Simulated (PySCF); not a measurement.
Molecule: `N(CC)=C=O`, C$_{3}$H$_{5}$NO.

Atoms are numbered as in `[CH3:1][CH2:2][N:3]=[C:4]=[O:5]`. Each H is labelled by its parent atom.

Geometry PBE0-D3(BJ)/def2-SVP throughout; GIAO in PySCF 2.14.0 with density-fitted response routines, gas phase, one conformer, non-relativistic; equivalent atoms averaged; functional PBE0.

For orientation, 6-311+G(2d,p) gives these shifts δ (against TMS, NH3, H2O at the same level): C4 123.0, C2 37.7, C1 18.8, N3 42.3, O5 122.3, H(C2) 3.18, H(C1) 1.27 ppm.

A run gave: C4 108.8, C2 36.0, C1 19.1, N3 28.6, O5 105.9, H(C2) 3.19, H(C1) 1.27 ppm (shifts δ (against TMS, NH3, H2O at the same level)).

Which basis set was used in that run?
A. STO-3G
B. 6-31G*
C. def2-TZVP
D. 6-31G

Results:

B. C4 tells them apart best: 6-31G* gives 108.8, 6-31G gives 111.0, STO-3G gives 84.6, def2-TZVP gives 122.4 ppm.

Cost: 5 timed runs behind this (inputs of 10 atoms) needed 1.9 to 15 s of wall time each (median 4.7 s), on one thread of Arm Neoverse V1. The hosts were shared, so the times are rough.
